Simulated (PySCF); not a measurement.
Isomers of C6H8, mass 80.063 u with the commonest isotopes. Method: PBE0/pcSseg-1 in PySCF (dipole) on a GFN2-xTB geometry, gas phase. One conformer each, none proved a minimum here; rigid rotors.

Question: Order these by rotational constant A, smallest first.
A. 1,4-cyclohexadiene, `C1=CCC=CC1`
B. `[CH:1]1=[CH:2][CH:3]1[CH:4]1[CH2:5][CH2:6]1` with C2–C3–C4–C5 115°
C. `[CH:1]#[C:2][CH:3]1[CH2:4][CH2:5][CH2:6]1` with C2–C3–C4–C5 130°, C3–C4–C5–C6 -11°, C4–C5–C6–C3 11°, C2–C3–C6–C5 -130° (ethynylcyclobutane)
D. `CC1=CCC=C1`

Answer: A (5236 MHz), D (8059 MHz), C (9250 MHz), B (10751 MHz).

Question: Order these by rotational constant C, largest first.
A. `[CH:1]1=[CH:2][CH:3]1[CH:4]1[CH2:5][CH2:6]1` with C2–C3–C4–C5 115°
B. `CC1=CCC=C1`
C. `[CH:1]#[C:2][CH:3]1[CH2:4][CH2:5][CH2:6]1` with C2–C3–C4–C5 130°, C3–C4–C5–C6 -11°, C4–C5–C6–C3 11°, C2–C3–C6–C5 -130°
D. 1,4-cyclohexadiene (`C1=CCC=CC1`)

Answer: D (2628 MHz), B (2411 MHz), C (2179 MHz), A (2110 MHz).

Question: Order these by dipole moment, largest first.
A. `C1=CCC=CC1` (1,4-cyclohexadiene)
B. `C1CC=CC=1C`
C. `[CH:1]#[C:2][CH:3]1[CH2:4][CH2:5][CH2:6]1` with C2–C3–C4–C5 130°, C3–C4–C5–C6 -11°, C4–C5–C6–C3 11°, C2–C3–C6–C5 -130°
D. `[CH:1]1=[CH:2][CH:3]1[CH:4]1[CH2:5][CH2:6]1` with C2–C3–C4–C5 115°

Answer: C (0.87 D), D (0.49 D), B (0.17 D), A (0.00 D).

```json
{"SMILES": "C1=CC1C1CC1", "point group": "Cs", "Ia (u·Å²)": "47.01", "Ib (u·Å²)": "216.51", "Ic (u·Å²)": "239.51", "κ": "-0.95", "μa (D)": "0.42", "μb (D)": "0.00", "μc (D)": "0.25"}
{"SMILES": "CC1=CCC=C1", "point group": "Cs", "Ia (u·Å²)": "62.71", "Ib (u·Å²)": "153.15", "Ic (u·Å²)": "209.62", "κ": "-0.69", "μa (D)": "0.09", "μb (D)": "0.15", "μc (D)": "0.00"}
{"SMILES": "C1=CCC=CC1", "point group": "D2h", "Ia (u·Å²)": "96.52", "Ib (u·Å²)": "101.98", "Ic (u·Å²)": "192.30", "κ": "0.79", "μa (D)": "0.00", "μb (D)": "0.00", "μc (D)": "0.00"}
{"SMILES": "C#CC1CCC1", "point group": "Cs", "Ia (u·Å²)": "54.64", "Ib (u·Å²)": "206.58", "Ic (u·Å²)": "231.96", "κ": "-0.92", "μa (D)": "0.86", "μb (D)": "0.00", "μc (D)": "0.08"}
```

Timing: 4 timed runs behind this (PBE0/pcSseg-1 NMR shielding; inputs of 14 atoms) needed 12 to 21 s of wall time each, on one thread (processor not recorded).
